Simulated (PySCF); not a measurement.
An unknown is described by computed data only.

Elements present: B, C and H. Monoisotopic mass: 64.0484 u.

* Rotational structure: rotational constants A, B, C: 9.261, 7.726, 4.212 GHz [PBE0-D3(BJ)/def2-TZVP]
* Triplet: lowest triplet excitation (Tamm–Dancoff): 1.48 eV [TDA CAM-B3LYP/aug-cc-pVTZ]
* 13C NMR: chemical shifts (computed TMS as zero) by class: 173.6 (2 C), 137.4 (2 C) ppm [GIAO PBE0/pcSseg-2]
* NMR, other nuclei: isotropic shieldings of nuclei other than C and H, by class: 19 (1 B) ppm [GIAO PBE0/pcSseg-2]
* UV, strongest line: among the 10 lowest singlet transitions: S6 at 6.27 eV (198 nm, f = 0.076) [TDDFT CAM-B3LYP/aug-cc-pVTZ]
* Polarisability: 56.8 au [CAM-B3LYP/aug-cc-pVTZ]

The electronic properties come from PySCF, for the isolated species, density fitting. Levels stand in brackets. Isolated species at its PBE0-D3(BJ)/def2-TZVP geometry, gas phase. NMR values are class means; diastereotopic atoms form classes of their own.

Problem. Which formula fits the mass and the elements?

Solution. C4H5B (calculated 64.0484). No other formula that holds each of these elements comes within 0.0003 u with a fitting electron parity and a possible valence count.

Problem. Give a SMILES that accounts for the data.

Solution. Numbering: `[BH:1]1[CH:2]=[CH:3][CH:4]=[CH:5]1`. 4 carbons fall into 2 classes; from least to most shielded: unsaturated ring CH carbon [C3/C4] (173.6 ppm, 2 C), unsaturated ring CH carbon [C2/C5] (137.4 ppm, 2 C). The other shieldings belong to: 19 ppm, ring boron [B1]. By its constants the optimised geometry is an asymmetric top. Structure: `B1C=CC=C1` (borole). The assignments are read from this structure; whether some other isomer fits the data as well wasn't checked.

Wall-clock times with 10 atoms in the input: PBE0/pcSseg-2 NMR shielding, 25 s; TDDFT CAM-B3LYP/aug-cc-pVTZ, 38 s; PBE0-D3(BJ)/def2-TZVP geometry optimisation, 47 s. They ran on one thread of Intel Xeon Platinum 8488C. This isn't a like-for-like benchmark. The hosts were shared with other jobs.
